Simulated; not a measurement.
Atom: sulfur atom, S (charge 0, triplet).

Quantity: singlet-triplet gap (E(singlet) - E(triplet); the singlet is one closed-shell determinant, which may describe it poorly; each state is the SCF solution reached for its spin; for the singlet the Hartree-Fock reference is unstable and T1 is 0.012), in kJ/mol. Cores are frozen in the correlated levels unless marked. Open shells are spin-unrestricted. No spin-orbit coupling. Non-relativistic. CBS marks a two-point X^-3 extrapolation of the correlation energy; Hartree-Fock from the larger set. [CCSD(T)-MP2]/basis is that difference in the basis named.

```json
[
 {"level": "HF/aug-cc-pV(D+d)Z", "program": "unnamed code", "singlet-triplet gap (kJ/mol)": "218.9", "minus last row": "95.1"},
 {"level": "HF/aug-cc-pVTZ", "program": "unnamed code", "singlet-triplet gap (kJ/mol)": "221.3", "minus last row": "97.5"},
 {"level": "HF/def2-TZVPPD", "program": "unnamed code", "singlet-triplet gap (kJ/mol)": "221.3", "minus last row": "97.5"},
 {"level": "BHLYP/def2-TZVPD", "program": "unnamed code", "singlet-triplet gap (kJ/mol)": "170.2", "minus last row": "46.4"},
 {"level": "CAM-B3LYP/def2-TZVPD", "program": "unnamed code", "singlet-triplet gap (kJ/mol)": "162.1", "minus last row": "38.3"},
 {"level": "MP2/def2-SVPD", "program": "unnamed code", "singlet-triplet gap (kJ/mol)": "182.4", "minus last row": "58.6"},
 {"level": "MP2/aug-cc-pVTZ", "program": "unnamed code", "singlet-triplet gap (kJ/mol)": "174.3", "minus last row": "50.5"},
 {"level": "MP2/CBS(aug-cc-pV(T+d)Z,aug-cc-pV(Q+d)Z)", "program": "unnamed code", "singlet-triplet gap (kJ/mol)": "166.5", "minus last row": "42.7"},
 {"level": "RI-MP2/def2-QZVPPD", "program": "unnamed code", "singlet-triplet gap (kJ/mol)": "170.4", "minus last row": "46.6"},
 {"level": "RI-MP2/CBS(def2-TZVPPD,def2-QZVPPD)", "program": "unnamed code", "singlet-triplet gap (kJ/mol)": "166.7", "minus last row": "42.9"},
 {"level": "SCS-MP2/aug-cc-pV(T+d)Z", "program": "unnamed code", "singlet-triplet gap (kJ/mol)": "155.4", "minus last row": "31.6"},
 {"level": "SCS-MP2/aug-cc-pVQZ", "program": "unnamed code", "singlet-triplet gap (kJ/mol)": "150.0", "minus last row": "26.2"},
 {"level": "CCSD/aug-cc-pVDZ", "program": "unnamed code", "singlet-triplet gap (kJ/mol)": "148.1", "minus last row": "24.3"},
 {"level": "CCSD/aug-cc-pV(T+d)Z", "program": "unnamed code", "singlet-triplet gap (kJ/mol)": "139.3", "minus last row": "15.5"},
 {"level": "CCSD/aug-cc-pV(Q+d)Z", "program": "unnamed code", "singlet-triplet gap (kJ/mol)": "137.0", "minus last row": "13.2"},
 {"level": "CCSD/CBS(aug-cc-pV(T+d)Z,aug-cc-pV(Q+d)Z)", "program": "unnamed code", "singlet-triplet gap (kJ/mol)": "135.2", "minus last row": "11.4"},
 {"level": "CCSD(T)/aug-cc-pV(D+d)Z", "program": "unnamed code", "singlet-triplet gap (kJ/mol)": "137.2", "minus last row": "13.4"},
 {"level": "CCSD(T)/aug-cc-pVTZ", "program": "unnamed code", "singlet-triplet gap (kJ/mol)": "128.2", "minus last row": "4.4"},
 {"level": "RI-MP2/CBS(aug-cc-pV(T+d)Z,aug-cc-pV(Q+d)Z)+[CCSD(T)-MP2]/aug-cc-pV(Q+d)Z", "program": "unnamed code", "singlet-triplet gap (kJ/mol)": "122.4", "minus last row": "-1.4"},
 {"level": "RI-MP2/CBS(def2-TZVPPD,def2-QZVPPD)+[CCSD(T)-MP2]/def2-QZVPPD", "program": "unnamed code", "singlet-triplet gap (kJ/mol)": "122.6", "minus last row": "-1.2"},
 {"level": "CCSD(T)/CBS(aug-cc-pV(T+d)Z,aug-cc-pV(Q+d)Z)", "program": "unnamed code", "singlet-triplet gap (kJ/mol)": "123.8", "minus last row": "0.0"}
]
```

The program is a quantum-chemistry and plane-wave code.
